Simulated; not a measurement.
Born–Oppenheimer molecular dynamics of FH₂SSi (5 atoms, charge 0, multiplicity 2). It starts at the highest image of a converged band, a first-order saddle point between two minima.

All numbers below come from UKS PBE0-D4/def2-SVP.

```yaml
ensemble: NVE (velocity Verlet)
time_step: 0.5 fs
steps_asked: 200
starting_velocities_drawn_for: 100 K
seed: 12153
```

Frames 0.5 fs apart, positions in Å, forces in eV/Å.

Velocities at 0.0 fs (Å/ps):

```
F -0.42 1.67 -0.42
Si 0.10 -1.26 -1.47
S -0.26 0.59 0.90
H 14.21 -5.48 12.34
H -0.63 -9.70 7.75
```

```xyz
5
Properties=species:S:1:pos:R:3:forces:R:3 time_fs=0.0 energy_less_start_eV=0.000 T=100
F -0.426 -0.182 1.719 0.00 0.00 -0.01
Si 0.053 -0.279 0.173 0.00 0.01 0.01
S -0.522 1.222 -1.130 0.00 0.00 0.00
H -0.031 -1.709 -0.224 0.00 0.00 0.00
H 0.976 0.875 -0.580 0.00 -0.01 0.00
5
Properties=species:S:1:pos:R:3:forces:R:3 time_fs=0.5 energy_less_start_eV=0.000 T=100
F -0.426 -0.181 1.718 0.01 0.00 -0.03
Si 0.053 -0.280 0.173 -0.03 0.03 0.03
S -0.522 1.222 -1.129 -0.04 -0.02 -0.01
H -0.024 -1.711 -0.218 0.00 0.01 -0.01
H 0.975 0.870 -0.576 0.05 -0.01 0.02
5
Properties=species:S:1:pos:R:3:forces:R:3 time_fs=1.0 energy_less_start_eV=0.000 T=100
F -0.427 -0.180 1.718 0.03 0.00 -0.05
Si 0.053 -0.281 0.172 -0.05 0.04 0.06
S -0.522 1.222 -1.129 -0.08 -0.03 -0.02
H -0.017 -1.714 -0.212 0.00 0.01 -0.02
H 0.975 0.865 -0.572 0.10 -0.02 0.03
5
Properties=species:S:1:pos:R:3:forces:R:3 time_fs=1.5 energy_less_start_eV=0.000 T=100
F -0.427 -0.179 1.718 0.04 -0.01 -0.07
Si 0.053 -0.281 0.171 -0.08 0.06 0.08
S -0.522 1.223 -1.128 -0.12 -0.04 -0.03
H -0.009 -1.717 -0.206 0.00 0.02 -0.03
H 0.975 0.860 -0.568 0.16 -0.03 0.05
5
Properties=species:S:1:pos:R:3:forces:R:3 time_fs=2.0 energy_less_start_eV=0.000 T=100
F -0.427 -0.178 1.718 0.05 -0.01 -0.09
Si 0.053 -0.282 0.171 -0.10 0.08 0.10
S -0.522 1.223 -1.128 -0.16 -0.06 -0.04
H -0.002 -1.720 -0.200 0.00 0.02 -0.04
H 0.976 0.855 -0.564 0.21 -0.04 0.07
5
Properties=species:S:1:pos:R:3:forces:R:3 time_fs=2.5 energy_less_start_eV=0.000 T=101
F -0.427 -0.178 1.718 0.07 -0.01 -0.11
Si 0.053 -0.282 0.170 -0.13 0.10 0.11
S -0.522 1.223 -1.127 -0.20 -0.07 -0.05
H 0.005 -1.722 -0.194 0.00 0.03 -0.05
H 0.976 0.850 -0.559 0.26 -0.05 0.10
5
Properties=species:S:1:pos:R:3:forces:R:3 time_fs=3.0 energy_less_start_eV=-0.001 T=103
F -0.427 -0.177 1.717 0.08 -0.02 -0.13
Si 0.053 -0.283 0.169 -0.15 0.12 0.13
S -0.522 1.224 -1.127 -0.24 -0.08 -0.06
H 0.012 -1.725 -0.188 0.00 0.04 -0.06
H 0.978 0.845 -0.555 0.31 -0.06 0.12
5
Properties=species:S:1:pos:R:3:forces:R:3 time_fs=3.5 energy_less_start_eV=-0.002 T=106
F -0.428 -0.176 1.717 0.09 -0.02 -0.15
Si 0.053 -0.284 0.169 -0.17 0.15 0.13
S -0.523 1.224 -1.126 -0.28 -0.09 -0.07
H 0.019 -1.727 -0.183 0.00 0.05 -0.06
H 0.980 0.839 -0.550 0.35 -0.08 0.15
5
Properties=species:S:1:pos:R:3:forces:R:3 time_fs=4.0 energy_less_start_eV=-0.004 T=111
F -0.428 -0.175 1.717 0.11 -0.02 -0.17
Si 0.053 -0.284 0.168 -0.19 0.18 0.14
S -0.523 1.224 -1.126 -0.32 -0.11 -0.08
H 0.026 -1.729 -0.177 0.01 0.05 -0.07
H 0.983 0.834 -0.545 0.40 -0.11 0.18
5
Properties=species:S:1:pos:R:3:forces:R:3 time_fs=4.5 energy_less_start_eV=-0.007 T=118
F -0.428 -0.174 1.716 0.12 -0.03 -0.18
Si 0.053 -0.285 0.167 -0.21 0.22 0.13
S -0.523 1.224 -1.126 -0.35 -0.12 -0.09
H 0.033 -1.732 -0.172 0.01 0.06 -0.07
H 0.987 0.828 -0.539 0.44 -0.14 0.21
5
Properties=species:S:1:pos:R:3:forces:R:3 time_fs=5.0 energy_less_start_eV=-0.011 T=129
F -0.428 -0.174 1.716 0.14 -0.03 -0.20
Si 0.053 -0.285 0.167 -0.23 0.27 0.12
S -0.523 1.224 -1.125 -0.39 -0.13 -0.10
H 0.041 -1.734 -0.167 0.01 0.07 -0.08
H 0.993 0.822 -0.533 0.48 -0.17 0.25
5
Properties=species:S:1:pos:R:3:forces:R:3 time_fs=5.5 energy_less_start_eV=-0.017 T=143
F -0.428 -0.173 1.716 0.15 -0.04 -0.21
Si 0.053 -0.286 0.166 -0.25 0.32 0.11
S -0.524 1.225 -1.125 -0.43 -0.15 -0.11
H 0.048 -1.735 -0.162 0.02 0.08 -0.08
H 0.999 0.815 -0.527 0.51 -0.21 0.29
```

Of the whole run (100 fs, mean temperature of the second half 1498 K): The conserved energy stayed within 0.16 meV per atom of its start (net change -0.073 meV per atom), so the integration is sound. The system heated up, since it started high on the potential surface and ran downhill. A run of 0.1 ps of so small a system gives no equilibrium averages.

The run took 16 min on 1 thread of Arm Neoverse N1, on a shared host, peak memory 0.15 GiB.
